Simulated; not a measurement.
# B2H2 (triplet): wave-function methods side by side at distance B1–B2 = 2.507 Å, 6-31G

Aim: climb from Hartree-Fock through coupled cluster and multireference methods for B2H2 (triplet) at one geometry and basis, and see what each rung misses.

The runs use an electronic-structure code, Gaussian basis; 6-31G, core rule «outside noble gas», up to 2 orbitals frozen.

The runs, in order: UHF; CCSD(T) on ROHF; CCSD(T) on UHF; BCCD(T) on ROHF; CISD; CCSDT(Q) on ROHF; CCSDT(Q) on UHF; CISDTQ; CASSCF and MRCISD+Q, 4 electrons in 4 orbitals; CASSCF and NEVPT2, 4 electrons in 4 orbitals; CASSCF and MRCISD+Q, 8 electrons in 10 orbitals; CASSCF and NEVPT2, 8 electrons in 10 orbitals; Full CI.

11 further runs of the same task are left out: 10 that didn't finish, 1 set aside as unsound or not needed.

## Step 1: The geometry

The geometry derives from a PBE0/def2-TZVP stationary point (not a proven minimum). One bond is set to the value named and the two fragments are kept rigid.

4 atoms, charge 0, spin multiplicity 3.

Atoms are counted from 1 here; the program's logs count them from 0.

Bond lengths: B1–H3 1.197 Å, B1–H4 1.197 Å. Angles: H3–B1–H4 122.2°.

## Step 2: UHF

in.yaml reads:

```yaml
crystal:
  periodic: [false, false, false]
  atoms:
    - {symbol: B, position_ang: [0.000000, 0.000000, 1.097276]}
    - {symbol: B, position_ang: [0.000000, 0.000000, -1.409724]}
    - {symbol: H, position_ang: [0.000000, 1.047868, 1.675638]}
    - {symbol: H, position_ang: [0.000000, -1.047868, 1.675638]}
basis:
  gaussian: {orbitals: 6-31G}
magnetization: {spin_polarized: true, initial_magnetization: 2}
hamiltonian: {xc: hf}
output: {orbitals: {seedname: orbitals}}
```

Run with:

```
dft run in.yaml --threads 1 --pin off --events-out ev --progress --plain --max-ram 2393MiB
```

The runs that follow: CCSD(T) on ROHF; CCSD(T) on UHF; BCCD(T) on ROHF; CISD; CCSDT(Q) on ROHF; CCSDT(Q) on UHF; CISDTQ; CASSCF and MRCISD+Q, 4 electrons in 4 orbitals; CASSCF and NEVPT2, 4 electrons in 4 orbitals; CASSCF and MRCISD+Q, 8 electrons in 10 orbitals; CASSCF and NEVPT2, 8 electrons in 10 orbitals; Full CI.

**Question.** What will the summary of the whole plan be? Wanted: FCI from the RHF energy; RMP2 from FCI; UMP2 from FCI; RCCSD from FCI; RCCSD(T) from FCI; UCCSD(T) from FCI; RCCSDT(Q) from FCI; UCCSDT(Q) from FCI; NEVPT2 pair from FCI.

**Answer**, as computed:

| quantity | value |
| --- | --- |
| FCI from the ROHF energy | -3.2736 eV |
| RMP2 from FCI | +116.3 kJ/mol |
| UMP2 from FCI | +114.2 kJ/mol |
| RCCSD from FCI | +14.8 kJ/mol |
| RCCSD(T) from FCI | +6.2 kJ/mol |
| UCCSD(T) from FCI | +6.6 kJ/mol |
| RCCSDT(Q) from FCI | +0.1 kJ/mol |
| UCCSDT(Q) from FCI | 0.0 kJ/mol |
| NEVPT2 pair from FCI | +91.6 kJ/mol |
| MRCISD+Q pair from FCI | +11.1 kJ/mol |
| NEVPT2 valence from FCI | +24.3 kJ/mol |
| levels within 1 kcal/mol (43 meV) | RCCSDT, UCCSDT, CISDTQ, RCCSDT(Q), UCCSDT(Q), MRCISD valence, MRCISD+Q valence |
| T1 diagnostic | 0.069 |
| effectively unpaired electrons | 2.10 |

**Reading.** RCCSD(T) misses by +6.2 kJ/mol, 2.0 % of the correlation energy. The occupations are near whole numbers, but T1 = 0.069 shows that the orbitals relax strongly. Of the multireference levels listed MRCISD+Q valence comes nearest in total energy (+0.9 kJ/mol), which doesn't show that its space is the better one. These misses are within one basis, not against nature; the frozen cores of restricted and unrestricted runs differ, which can shift their rows.

Levels on UHF freeze UHF's core orbitals, full CI those of ROHF, so the U rows can settle a little off it for that reason alone.

With open shells the CI space here admits some triples and quadruples, so it is larger than plain CISD.

Time and hardware: 13 timed runs behind this (inputs of 4 atoms) needed 0.21 to 57 s of wall time each (median 1.8 s), on one thread of Arm Neoverse V1. Among them: BCCD(T)/6-31G, 1.4 s; CCSD(T)/6-31G (2 runs), 1.4 to 1.8 s each; CCSDT(Q)/6-31G (2 runs), 4.5 to 4.7 s each. This isn't a like-for-like benchmark. The hosts were shared, so the times are rough. The program was a development build.
